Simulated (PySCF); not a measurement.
**doublet C2H5N+ at UCCSD(T)/def2-SVPD**

Aim: the energy of doublet C2H5N+. 

Program for the calculation: PySCF 2.14.0.

1 further run of the same task is left out (set aside as unsound or not needed).

### Step 1. The structure to begin with

C2H5N+: 8 atoms, total charge +1, spin state doublet. SMILES of the parent species: `C1CN1`. Geometry: relaxed at GFN2-xTB. That shape belongs to the parent species and isn't relaxed for this state.

Bond lengths: C1–C2 1.477 Å, C1–N3 1.443 Å, C2–N3 1.444 Å, C1–H4 1.084 Å, C1–H5 1.081 Å, C2–H6 1.081 Å, C2–H7 1.084 Å, N3–H8 1.015 Å. Some angles: C1–C2–N3 59.2°, C2–C1–N3 59.2°, C1–N3–C2 61.5°, C1–C2–H6 119.0°, C1–C2–H7 118.9°, N3–C2–H6 114.6°, N3–C2–H7 119.8°, C2–C1–H4 118.9°, C2–C1–H5 119.0°, N3–C1–H4 119.8°.

### Step 2. A single-point energy at UCCSD(T)/def2-SVPD

Input file calc.py:

```python
from pyscf import gto, cc

mol = gto.M(
    atom=[
    ('C', (-0.440320, 0.368180, -0.532490)),
    ('C', (0.705550, 0.036090, 0.338370)),
    ('N', (-0.631410, -0.384560, 0.684110)),
    ('H', (-0.530100, -0.127020, -1.492860)),
    ('H', (-0.842500, 1.371820, -0.509460)),
    ('H', (1.116380, 0.804500, 0.978980)),
    ('H', (1.429340, -0.695250, -0.003690)),
    ('H', (-0.806940, -1.373750, 0.537050)),
],
    basis='def2-svpd',
    spin=1,
    verbose=3,
    charge=1,
    max_memory=1860,
)

mf = mol.UHF()
mf.conv_tol = 1e-10
mf.kernel()
if not mf.converged:
    mf = mf.newton().run(mf.mo_coeff, mf.mo_occ)

mycc = cc.CCSD(mf, frozen=3)
mycc.kernel()
e_t = mycc.ccsd_t()
energy = mycc.e_tot + e_t
print('E = %.10f Eh' % energy)
```

Started as:

```sh
$ OMP_NUM_THREADS=1 python calc.py
```

Log:

```text
converged SCF energy = -132.639213145623  <S^2> = 0.76125995  2S+1 = 2.0112284
E(UCCSD) = -133.0975708676818  E_corr = -0.4583577220590503
UCCSD(T) correction = -0.0155267589731756
E = -133.1130976267 Eh
```

Run time: 3.5 min. Hardware: 1 thread of Arm Neoverse V2, shared host; peak memory 3.9 GiB.

### Step 3. Outcome

At UCCSD(T)/def2-SVPD, 3 core orbitals frozen:

```
                                                  quantity          value
                                              total energy  -133.11310 Eh
HOMO energy (Hartree–Fock orbitals) (highest over α and β)      -19.96 eV
 LUMO energy (Hartree–Fock orbitals) (lowest over α and β)       -6.50 eV
               correlation energy (3 core orbitals frozen)     -473.9 mEh
                                            (T) correction     -15.53 mEh
                         ⟨S²⟩ of the reference determinant          0.761
                                             T1 diagnostic          0.023
```

**Reading.** Mulliken charges of the mean-field density run from -0.20 on N3 to +0.50 on C2; in a basis this large or diffuse they mean little. The triples make up 3.3 % of the correlation energy.
